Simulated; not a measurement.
C2H2ClFO (`F[C@H]1O[C@@H]1Cl`). Charge 0, multiplicity 1.

```xyz
7

F    -1.3416    0.7784   -1.0316
C    -0.4300    0.6150   -0.0587
O    -0.7146   -0.3875    0.8580
C     0.3674   -0.5936   -0.0196
Cl    1.9669   -0.6037    0.6764
H    -0.0831    1.5656    0.3358
H     0.2350   -1.3743   -0.7603
```

Problem. What are the harmonic wavenumbers in cm⁻¹ at PBE0-D4/def2-TZVP (finite differences of forces, unscaled)? (Best estimate.)

Solution. The program gave: 243, 288, 404, 570, 827, 874, 983, 1073, 1148, 1189, 1278, 1322, 1475, 3184, 3191.

Problem. Is this a minimum?

Solution. Yes, all 15 modes are real.

Problem. Give the ideal-gas thermochemistry at 298.15 K and 1 bar (rigid rotor, harmonic oscillator; point group C1, symmetry number 1).

Solution. Zero-point energy 108.0 kJ/mol; H(298) − E = 122.3 kJ/mol; entropy 297.5 J/(mol·K), of which translation 165.8, rotation 109.1, vibration 22.6; G(298) − E = 33.6 kJ/mol.

Problem. And at 400, 500, 600, 800 and 1000 K?

Solution. 
| T (K) | H − E (kJ/mol) | S (J/mol/K) | G − E (kJ/mol) |
| --- | --- | --- | --- |
| 400 | 130.2 | 320.1 | 2.1 |
| 500 | 139.3 | 340.4 | -30.9 |
| 600 | 149.5 | 359.0 | -65.9 |
| 800 | 172.3 | 391.7 | -141.1 |
| 1000 | 197.4 | 419.6 | -222.3 |

Problem. Rotational constants (cm⁻¹)?

Solution. 0.4547, 0.07337, 0.06814.

Wall times of runs on this molecule (7 atoms): PBE0-D4/def2-TZVP relaxation, 23 s; PBE0-D4/def2-TZVP vibrational analysis, 95 s. They ran on 2 threads of Intel Xeon Platinum 8375C. The hosts were shared, and the program was a development build.
